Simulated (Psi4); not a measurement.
# SiH2F2 (SMILES F[SiH2]F): HF/6-311G(d,p)

Aim: the vertical electron affinity of SiH2F2 at HF/6-311G**, from 2 runs. 

The results are computed with Psi4 1.11.

## 1. The system as given

The species is SiH2F2 (5 atoms), meant as a singlet with charge 0. SMILES: `F[SiH2]F`. The coordinates come from a PBE0-D4/def2-TZVP relaxation.

Bond lengths: F1–Si2 1.586 Å, Si2–F3 1.586 Å, Si2–H4 1.474 Å, Si2–H5 1.474 Å. Angles: F1–Si2–F3 108.0°, F1–Si2–H4 108.5°, F1–Si2–H5 108.5°, F3–Si2–H4 108.5°, F3–Si2–H5 108.5°, H4–Si2–H5 114.6°.

## 2. A single-point energy at HF/6-311G(d,p)

f2h2si.dat

```
memory 1.6 GB

molecule {
  F     -1.079010     0.538200     0.980720
  Si    -0.005220    -0.000540    -0.054090
  F      1.247630    -0.520590     0.766910
  H     -0.590470    -1.138740    -0.786300
  H      0.427070     1.121680    -0.907250
  symmetry c1
}

set basis 6-311G**
set puream true
set scf_type pk

energy('scf')
```

Started as:

```
psi4 -i f2h2si.dat -o f2h2si.out -n 1
```

f2h2si.out:

```text
[...]
  Running in c1 symmetry.
[...]
  Nuclear repulsion =  118.741930693433218
[...]
  Multiplicity = 1
[...]
  Nalpha       = 17
  Nbeta        = 17
[...]
    Number of basis functions: 74
[...]
   @RHF iter   1:  -489.09488889147059   -7.68824e-01   5.69664e-03 DIIS/ADIIS
[...]
   @RHF iter   7:  -489.15612151546532   -2.94233e-08   5.57595e-07 DIIS
[...]
    Orbital Energies [Eh]
    ---------------------
    Doubly Occupied:
       1A    -68.869705     2A    -26.297732     3A    -26.297724
       4A     -6.209445     5A     -4.318681     6A     -4.317205
       7A     -4.315489     8A     -1.615484     9A     -1.596572
      10A     -0.807904    11A     -0.722423    12A     -0.705376
      13A     -0.701456    14A     -0.667510    15A     -0.649972
      16A     -0.597913    17A     -0.503310
[...]
  @RHF Final Energy:  -489.15612151546532
   => Energetics <=
    Nuclear Repulsion Energy =            118.7419306934332184
    One-Electron Energy =                -917.4082441213713537
    Two-Electron Energy =                 309.5101919124728056
    Total Energy =                       -489.1561215154653155
[...]
 Multipole Moments:
 ------------------------------------------------------------------------------------
     Multipole            Electronic (a.u.)      Nuclear  (a.u.)        Total (a.u.)
 ------------------------------------------------------------------------------------
 L = 1.  Multiply by 2.5417464519 to convert [e a0] to [Debye]
 Dipole X            :          0.2392617           -0.3127915           -0.0735298
 Dipole Y            :          0.0250006           -0.0326621           -0.0076614
 Dipole Z            :          2.4799178           -3.2418887           -0.7619709
 Magnitude           :                                                    0.7655488
[...]
```

Run time: 1.1 s. Hardware: 1 thread of AMD EPYC 9R45 (Zen 5), shared host; peak memory 0.24 GiB.

## 3. The doublet anion

calc.dat

```
memory 1600 mb

molecule {
  -1 2
  F     -1.079010     0.538200     0.980720
  Si    -0.005220    -0.000540    -0.054090
  F      1.247630    -0.520590     0.766910
  H     -0.590470    -1.138740    -0.786300
  H      0.427070     1.121680    -0.907250
  symmetry c1
}

set {
  basis 6-311G**
  reference uhf
  puream true
  scf_type pk
  maxiter 100
}

energy("hf")
```

Started as:

```
psi4 calc.dat calc.out -n 1
```

calc.out:

```text
[...]
  Running in c1 symmetry.
[...]
  Nuclear repulsion =  118.741930693433218
[...]
  Multiplicity = 2
[...]
  Nalpha       = 18
  Nbeta        = 17
[...]
    Number of basis functions: 74
[...]
   @UHF iter   1:  -488.95564534749781   -6.29581e-01   6.22828e-03 ADIIS/DIIS
[...]
   @UHF iter   9:  -489.03651376885091   -9.87878e-08   6.52253e-07 DIIS
[...]
   @S^2 Observed:                7.542043928E-01
[...]
    Orbital Energies [Eh]
    ---------------------
    Alpha Occupied:
       1A    -68.625716     2A    -26.069523     3A    -26.069513
       4A     -5.964625     5A     -4.075748     6A     -4.072820
       7A     -4.071289     8A     -1.395142     9A     -1.376656
      10A     -0.585018    11A     -0.504169    12A     -0.487257
      13A     -0.478182    14A     -0.444621    15A     -0.432157
      16A     -0.376448    17A     -0.269880    18A      0.111349
    Alpha Virtual:
      19A      0.316129    20A      0.364018    21A      0.378014
      22A      0.455797    23A      0.517293    24A      0.557634
      25A      0.605327    26A      0.721997    27A      0.802411
[...]
  @UHF Final Energy:  -489.03651376885091
   => Energetics <=
    Nuclear Repulsion Energy =            118.7419306934332184
    One-Electron Energy =                -925.1647360836550433
    Two-Electron Energy =                 317.3862916213709013
    Total Energy =                       -489.0365137688509094
  UHF NO Occupations:
  HONO-2 :   16  A 1.9997728
  HONO-1 :   17  A 1.9982974
  HONO-0 :   18  A 1.0000000
  LUNO+0 :   19  A 0.0017026
  LUNO+1 :   20  A 0.0002272
[...]
 Multipole Moments:
 ------------------------------------------------------------------------------------
     Multipole            Electronic (a.u.)      Nuclear  (a.u.)        Total (a.u.)
 ------------------------------------------------------------------------------------
 L = 1.  Multiply by 2.5417464519 to convert [e a0] to [Debye]
 Dipole X            :          0.3784981           -0.3127915            0.0657066
 Dipole Y            :          0.0395318           -0.0326621            0.0068697
 Dipole Z            :          3.9229216           -3.2418887            0.6810329
 Magnitude           :                                                    0.6842298
[...]
```

Wall time 1.1 s (1 thread of AMD EPYC 9R45 (Zen 5), shared host); peak memory 0.25 GiB.

## 4. Outcome

At HF/6-311G**:

| quantity | value |
| --- | --- |
| singlet SiH2F2: total energy | -489.15612 Eh |
| singlet SiH2F2: dipole moment | 1.95 D |
| singlet SiH2F2: HOMO energy | -13.70 eV |
| singlet SiH2F2: LUMO energy | 3.45 eV |
| singlet SiH2F2: HOMO–LUMO gap | 17.15 eV |
| doublet anion: total energy | -489.03651 Eh |
| doublet anion: HOMO energy (highest over α and β) | 3.03 eV |
| doublet anion: LUMO energy (lowest over α and β) | 8.60 eV |
| doublet anion: ⟨S²⟩ | 0.754 |
| vertical electron affinity (to the doublet anion) | -3.255 eV |

**Reading.** The anion lies 3.25 eV (75 kcal/mol) above the neutral: the electron isn't bound at this level, and such a value depends on the basis. Without diffuse functions anions come out too high. Hartree–Fock misses the correlation that binds many anions. The HOMO (doublet anion) lies at positive energy, 3.03 eV: the electron is unbound at this level or held by a compact basis; values depend on the basis.
